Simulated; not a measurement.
Molecular dynamics, step by step

C2H4OS, closed shell, PBE0-D4/def2-SVP. Settings (timestep in fs, temperature in K; T counts 18 degrees of freedom):

```yaml
hamiltonian: {xc: pbe0, dispersion: d4}
md: {n_steps: 60, timestep: 0.5, temperature: 500, ensemble: nve, seed: 90, initial_velocities: maxwell_boltzmann}
```

Start, the saddle point found with PBE0-D4 in triple zeta (not stationary at another level):

H1  (-1.114, -1.366, -1.193)
S2  (0.514, -1.475, -1.247)
C3  (-0.223, -0.298, -0.269)
C4  (0.441, 0.700, 0.604)
O5  (-1.479, -0.377, -0.366)
H6  (-0.296, 1.376, 1.034)
H7  (1.183, 1.261, 0.034)
H8  (0.974, 0.180, 1.403)
(Å)

```
step  time (fs)  potential energy less the start (meV)  kinetic energy (meV)  T (K)
   0       0.00                                    0.0                 387.8    500
   4       2.00                                   38.0                 350.8    452
   8       4.00                                  -33.0                 421.6    544
  12       6.00                                 -260.0                 648.6    836
  16       8.00                                 -641.0                1028.8   1326
  20      10.00                                -1009.1                1395.1   1799
  24      12.00                                -1015.5                1401.9   1808
  28      14.00                                 -765.7                1153.5   1487
  32      16.00                                 -586.3                 974.5   1256
  36      18.00                                 -566.4                 953.8   1230
  40      20.00                                 -501.5                 887.5   1144
  44      22.00                                 -226.7                 616.3    795
  48      24.00                                 -342.0                 728.9    940
  52      26.00                                 -430.0                 816.6   1053
  56      28.00                                 -304.5                 693.0    894
  60      30.00                                 -357.3                 745.6    961
```

Step 8, positions (Å) and forces (eV/Å):

```
atom       x       y       z      Fx      Fy      Fz
  H1  -0.958  -1.504  -1.185   0.515  -1.001  -1.027
  S2   0.523  -1.476  -1.248  -0.277  -0.437  -0.098
  C3  -0.239  -0.295  -0.268  -2.017   0.616  -0.219
  C4   0.435   0.692   0.573   1.214   0.088   1.245
  O5  -1.496  -0.355  -0.352   1.373   0.462   0.739
  H6  -0.282   1.283   1.138  -0.327   0.627  -0.378
  H7   1.265   1.257   0.102  -0.606   0.027  -0.171
  H8   0.958   0.166   1.389   0.123  -0.382  -0.090
```

Step 16, positions (Å) and forces (eV/Å):

| atom | x | y | z | Fx | Fy | Fz |
| --- | --- | --- | --- | --- | --- | --- |
| H1 | -0.748 | -1.786 | -1.320 | -0.731 | -1.270 | -0.997 |
| S2 | 0.532 | -1.479 | -1.249 | 1.412 | -0.207 | -0.052 |
| C3 | -0.279 | -0.284 | -0.271 | -1.845 | 0.656 | -0.455 |
| C4 | 0.441 | 0.684 | 0.559 | 0.166 | 0.234 | 2.753 |
| O5 | -1.501 | -0.329 | -0.333 | 0.646 | 0.563 | 0.751 |
| H6 | -0.304 | 1.274 | 1.179 | 0.729 | -0.150 | -1.132 |
| H7 | 1.271 | 1.263 | 0.139 | -0.294 | 0.208 | -0.505 |
| H8 | 0.958 | 0.101 | 1.362 | -0.082 | -0.034 | -0.363 |

Step 32, positions (Å) and forces (eV/Å):

```json
{"atom": "H1", "x": "-0.337", "y": "-2.556", "z": "-1.819", "Fx": "0.922", "Fy": "2.417", "Fz": "1.346"}
{"atom": "S2", "x": "0.561", "y": "-1.492", "z": "-1.253", "Fx": "0.151", "Fy": "-1.518", "Fz": "-0.927"}
{"atom": "C3", "x": "-0.371", "y": "-0.250", "z": "-0.295", "Fx": "1.835", "Fy": "-0.798", "Fz": "-0.204"}
{"atom": "C4", "x": "0.472", "y": "0.662", "z": "0.590", "Fx": "-0.638", "Fy": "0.322", "Fz": "-0.811"}
{"atom": "O5", "x": "-1.536", "y": "-0.264", "z": "-0.276", "Fx": "-3.180", "Fy": "0.335", "Fz": "0.090"}
{"atom": "H6", "x": "-0.280", "y": "1.363", "z": "1.051", "Fx": "0.725", "Fy": "-0.805", "Fz": "0.074"}
{"atom": "H7", "x": "1.174", "y": "1.306", "z": "0.020", "Fx": "0.059", "Fy": "-0.537", "Fz": "0.151"}
{"atom": "H8", "x": "0.985", "y": "-0.038", "z": "1.269", "Fx": "0.126", "Fy": "0.583", "Fz": "0.281"}
```

Last step (60):

H1  (-0.036, -2.579, -1.981)
S2  (0.661, -1.509, -1.261)
C3  (-0.534, -0.283, -0.301)
C4  (0.500, 0.584, 0.521)
O5  (-1.680, -0.133, -0.193)
H6  (-0.102, 1.294, 1.152)
H7  (1.243, 1.083, -0.120)
H8  (1.143, 0.083, 1.283)
(Å)

Hardware: 2 CPU threads of an Intel Xeon Platinum 8488C, shared host. Wall time about 65 s.
